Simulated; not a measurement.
in.yaml

```yaml
crystal:
  periodic: [false, false, false]
  atoms:
    - {symbol: Al, position_ang: [0.000000, 0.010619, -0.117126]}
    - {symbol: H, position_ang: [0.000000, -0.374174, 1.923924]}
    - {symbol: H, position_ang: [0.000000, 0.395412, 1.923924]}
    - {symbol: H, position_ang: [-0.000002, 1.547554, -0.333277]}
    - {symbol: H, position_ang: [0.000002, -1.853041, -0.379228]}
basis:
  gaussian: {orbitals: def2-SVPD}
total_charge: 1
magnetization: {spin_polarized: false}
correlation: {method: mp2, electrons: all}
accuracy: high
output: {forces: true}
```

```sh
$ dft run in.yaml --threads 1 --pin off --events-out ev --progress --plain --max-ram 2393MiB
```

Task: Roughly how long does this take on 1 thread of Arm Neoverse V2, shared host, and how much host memory?

Result: 0.96 s wall and 0.16 GiB.

```
1075 factors; integrals over basis functions are off by at most 3.7e-9 eV
mean field evaluation 1: about -6634.1337 eV, gradient 8.5e0 eV
mean field evaluation 2: about -6634.1347 eV, gradient 8.5e0 eV
mean field evaluation 4: about -6634.6155 eV, gradient 2.5e-1 eV
mean field evaluation 8: about -6634.6158 eV, gradient 1.2e-5 eV
mean field -6634.61580541 eV, -243.8176337448 hartree, gradient 1.7e-8 eV, S^2 0.000000; 0 other end points of the search recorded, 0 dependent functions left out
reference -6634.61580541 eV, -243.8176337448 hartree; 8, 8 occupied and 48, 48 virtual orbitals, 1075 factors
second order -2.54171244 eV of doubles, -0.00000000 eV of singles
the calculation of the forces begins
Total energy: -6637.15751785 eV, -243.9110399540 hartree
Atom 0 at     0.000000     0.010619    -0.117126 Å, force     0.000003    -2.846023    -0.417390 eV/Å
Atom 1 at     0.000000    -0.374174     1.923924 Å, force     0.000000    -0.048885    -0.011158 eV/Å
Atom 2 at     0.000000     0.395412     1.923924 Å, force    -0.000000     0.049462     0.025545 eV/Å
Atom 3 at    -0.000002     1.547554    -0.333277 Å, force     0.000000    -0.132464    -0.004049 eV/Å
Atom 4 at     0.000002    -1.853041    -0.379228 Å, force    -0.000003     2.977911     0.407052 eV/Å
Dipole moment:    -0.000000     0.018961     0.223004 e Å
```

Forces (eV/Å):
```
Al   0.000 -2.846 -0.417
H    0.000 -0.049 -0.011
H    0.000  0.049  0.026
H    0.000 -0.132 -0.004
H    0.000  2.978  0.407
```
